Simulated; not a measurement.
TlInTe₂ (I4/mcm, No. 140) was calculated with PBE (PAW).

Numerical settings: plane-wave cutoff 520 eV, scalar-relativistic PAW data made under PBE.

Cell (relaxed at this level):

```yaml
crystal:
  lattice:
    - [-4.35484, 4.35484, 3.65704]
    - [4.35484, -4.35484, 3.65704]
    - [4.35484, 4.35484, -3.65704]
  atoms:
    - { symbol: Tl, position: [0.25000, 0.25000, 0.00000] }
    - { symbol: Tl, position: [0.75000, 0.75000, 0.00000] }
    - { symbol: In, position: [0.75000, 0.25000, 0.50000] }
    - { symbol: In, position: [0.25000, 0.75000, 0.50000] }
    - { symbol: Te, position: [0.67856, 0.17856, 0.85711] }
    - { symbol: Te, position: [0.17856, 0.32144, 0.50000] }
    - { symbol: Te, position: [0.32144, 0.82144, 0.14289] }
    - { symbol: Te, position: [0.82144, 0.67856, 0.50000] }
```

**Question.** Predict the bulk modulus.

**Answer.** 
- bulk modulus: 19.0 GPa

Note: for a layered or molecular solid the relaxed cell lies over 5 % above the published volume, where the minimum can be shallow; the bulk modulus is −V dP/dV from two relaxed cells at ±2 % in volume; the cell comes from a level without a dispersion term, which matters for the spacing of layers, chains or molecules; the volume lies 7 % above that of the published cell.

Spin–orbit coupling is not included; it can shift volumes and moduli of such heavy elements.

Computed values are for the static lattice.

It cost around 2.2 core-minutes (rough) of CPU time.
